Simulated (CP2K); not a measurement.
# GFN1-xTB run of HNO3 (nitric acid)

Aim: the energy change on altering one bond length of HNO3 (nitric acid) at GFN1-xTB, from 2 runs. 

Program for the calculation: CP2K 2026.2.

5 further runs of the same task are left out: 4 that didn't finish, 1 set aside as unsound or not needed.

## 1. The molecule

The species is HNO3 (5 atoms), meant as a singlet with charge 0. SMILES: `O=[N+]([O-])O`. The coordinates come from a PBE0-D4/def2-TZVP relaxation. This is one conformer, not always the lowest.

Bond lengths: O1–N2 1.186 Å, N2–O3 1.201 Å, N2–O4 1.385 Å, O4–H5 0.970 Å. Angles: O1–N2–O3 130.2°, O1–N2–O4 114.2°, O3–N2–O4 115.7°, N2–O4–H5 103.1°.

## 2. A single-point energy at GFN1-xTB

File job.inp:

```
&GLOBAL
  PROJECT_NAME job
  RUN_TYPE ENERGY
  PRINT_LEVEL MEDIUM
&END

&FORCE_EVAL
  METHOD Quickstep
  &DFT
    CHARGE 0
    MULTIPLICITY 1
    &QS
      METHOD XTB
      EPS_DEFAULT 1.0E-10
      &XTB
        GFN_TYPE 1
        CHECK_ATOMIC_CHARGES F
      &END
    &END
    &POISSON
      PERIODIC NONE
      POISSON_SOLVER ANALYTIC
    &END
    &SCF
      SCF_GUESS ATOMIC
      EPS_SCF 1.0E-06
      MAX_SCF 30
      &OT ON
        MINIMIZER CG
        PRECONDITIONER FULL_ALL
      &END
      &OUTER_SCF
        EPS_SCF 1.0E-06
        MAX_SCF 8
      &END
    &END
    &PRINT
      &MOMENTS
        PERIODIC F
        REFERENCE COM
        MAX_MOMENT 1
      &END
      &MO_CUBES
        NLUMO 3
        NHOMO -1
        WRITE_CUBE F
      &END
      &HIRSHFELD OFF
      &END
    &END
  &END
  &SUBSYS
    &CELL
      ABC [angstrom] 12.2 12.1 11.5
      PERIODIC NONE
    &END
    &COORD
      O      7.224155     5.829705     6.493335
      N      6.159375     5.865775     5.973025
      O      5.309845     5.021545     5.888285
      O      5.862205     7.078455     5.372875
      H      4.975845     6.932045     5.006665
    &END
  &END
&END
```

The run is started by

```bash
$ OMP_NUM_THREADS=1 cp2k.psmp -i job.inp > job.out 2>&1
```

Output:

```text
CP2K| version string:                                       CP2K version 2026.2
[...]
 GLOBAL| Method name                                                        CP2K
[...]
 GLOBAL| Run type                                                         ENERGY
[...]
                             - Atoms:                                          5
[...]
                             - Spherical basis functions:                     18
[...]
 Number of electrons:                                                         24
[...]
     1 OT CG       0.15E+00    0.0     0.17130904       -17.4144842770 -1.74E+01
[...]
    16 OT CG       0.57E-01    0.0     0.00000041       -17.6827139213 -1.99E-11
  *** SCF run converged in    16 steps ***
[...]
 TB_DIPOLE| Moment [Debye]         -1.85048276       1.32160162      -1.38047186
 TB_DIPOLE| Derivative [a.u.]       0.00000000       0.00000000       0.00000000
[...]
 ENERGY| Total FORCE_EVAL ( QS ) energy [hartree]            -17.682713921254749
[...]
```

Run time: 0.38 s. Hardware: 1 thread of Arm Neoverse V2, shared host.

## 3. The distorted shape

File molecule.inp:

```
&GLOBAL
  PROJECT_NAME molecule
  RUN_TYPE ENERGY
  PRINT_LEVEL MEDIUM
&END GLOBAL
&FORCE_EVAL
  METHOD QUICKSTEP
  &DFT
    CHARGE 0
    MULTIPLICITY 1
    &QS
      METHOD XTB
      EPS_DEFAULT 1.0E-10
      &XTB
        GFN_TYPE 1
        CHECK_ATOMIC_CHARGES F
      &END XTB
    &END QS
    &POISSON
      PERIODIC NONE
      POISSON_SOLVER ANALYTIC
    &END POISSON
    &SCF
      SCF_GUESS ATOMIC
      EPS_SCF 1.0E-06
      MAX_SCF 30
      &OT ON
        MINIMIZER CG
        PRECONDITIONER FULL_ALL
      &END OT
      &OUTER_SCF
        EPS_SCF 1.0E-06
        MAX_SCF 8
      &END OUTER_SCF
    &END SCF
    &PRINT
      &MOMENTS
        PERIODIC F
        REFERENCE COM
        MAX_MOMENT 1
      &END MOMENTS
      &MO_CUBES
        NLUMO 3
        NHOMO -1
        WRITE_CUBE F
      &END MO_CUBES
      &HIRSHFELD OFF
      &END HIRSHFELD
    &END PRINT
  &END DFT
  &SUBSYS
    &CELL
      ABC [angstrom] 12.6 12.7 11.5
      PERIODIC NONE
    &END CELL
    &COORD
      O      7.596966     6.467395     6.493335
      N      6.532186     6.503466     5.973025
      O      5.003034     4.983854     5.820493
      O      6.235016     7.716146     5.372875
      H      5.348656     7.569736     5.006665
    &END COORD
  &END SUBSYS
&END FORCE_EVAL
```

The run is started by

```bash
$ OMP_NUM_THREADS=1 cp2k.psmp -i molecule.inp -o molecule.out
```

Output:

```text
CP2K| version string:                                       CP2K version 2026.2
[...]
 GLOBAL| Method name                                                        CP2K
[...]
 GLOBAL| Run type                                                         ENERGY
[...]
                             - Atoms:                                          5
[...]
                             - Spherical basis functions:                     18
[...]
 Number of electrons:                                                         24
[...]
     1 OT CG       0.15E+00    0.0     0.34098261       -16.5272122370 -1.65E+01
[...]
    28 OT CG       0.84E-01    0.0     0.00000082       -17.4359953320 -2.16E-11
  *** SCF run converged in    28 steps ***
[...]
 TB_DIPOLE| Moment [Debye]          0.13235988       3.11993490      -1.11743944
 TB_DIPOLE| Derivative [a.u.]       0.00000000       0.00000000       0.00000000
[...]
 ENERGY| Total FORCE_EVAL ( QS ) energy [hartree]            -17.435995332047135
[...]
```

It took 0.46 s on 1 thread of Arm Neoverse V2, shared host.

## 4. Summary of results

Level: GFN1-xTB.

| quantity | value |
| --- | --- |
| first shape: total energy | -17.68271 Eh |
| first shape: dipole moment (from atomic charges alone) | 2.66 D |
| first shape: HOMO energy | -15.07 eV |
| first shape: dispersion energy | -2.10 kJ/mol |
| distorted shape: total energy | -17.43600 Eh |
| distorted shape: dipole moment (from atomic charges alone) | 3.32 D |
| distorted shape: HOMO energy | -13.84 eV |
| distorted shape: dispersion energy | -2.24 kJ/mol |
| energy change with the N2–O3 bond stretched from 1.201 to 2.161 Å | 6.714 eV |

One bond (distorted shape) is far stretched, which a spin-restricted single reference describes badly. With the N2–O3 bond stretched from 1.201 to 2.161 Å the energy rises by 6.71 eV (155 kcal/mol). The first shape isn't relaxed at this level, so the change isn't measured from a minimum. A restricted reference can't describe the breaking bond well at this length. The dipole (first shape) comes from point charges on the atoms alone, without atomic dipoles, so it is partial. The dipole (distorted shape) comes from point charges on the atoms alone, without atomic dipoles, so it is partial.
